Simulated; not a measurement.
Input file:

```yaml
crystal:
  periodic: [false, false, false]
  atoms:
    - { symbol: B, position_ang: [0.0, 0.0, 0.0] }
    - { symbol: H, position_ang: [0.0, 0.0, 1.54] }
    - { symbol: H, position_ang: [1.0305, 0.0, -0.595] }
    - { symbol: H, position_ang: [-1.0305, 0.0, -0.595] }
    - { symbol: "N", position_ang: [0.0773, -1.7539, 0.5833] }
    - { symbol: H, position_ang: [-0.441, -2.5119, 0.0539] }
    - { symbol: Si, position_ang: [1.0434, -2.1779, 2.0663] }
    - { symbol: H, position_ang: [1.2276, -3.6248, 2.1308] }
    - { symbol: H, position_ang: [2.3474, -1.5244, 2.0018] }
    - { symbol: H, position_ang: [0.3313, -1.7252, 3.2578] }
    - { symbol: H, position_ang: [0.0395, -0.8969, 1.5631] }
basis:
  gaussian: { orbitals: def2-SVP }
hamiltonian:
  xc: hf
relax:
  f_tol: 0.15
  max_steps: 25
  restrain:
    - { distance: [0, 4], at: 1.55, k: 30.0 }
    - { distance: [10, 1], at: 0.66, k: 30.0 }
    - { distance: [0, 1], at: 2.39, k: 30.0 }
    - { distance: [10, 4], at: 2.26, k: 30.0 }
```

Launched with:

```bash
$ dft run input.yaml --threads 1 --pin off --max-ram 2048MiB --backend cpu --events-out ev --progress --plain --runs-dir out
```

Hardware: 1 thread of AMD EPYC 9R45 96-Core Processor (Zen 5), on a shared host.

Q: Roughly how long does this run take, and how much memory?

A: 8.4 s, with a peak of 0.16 GiB, for 13 ionic steps.
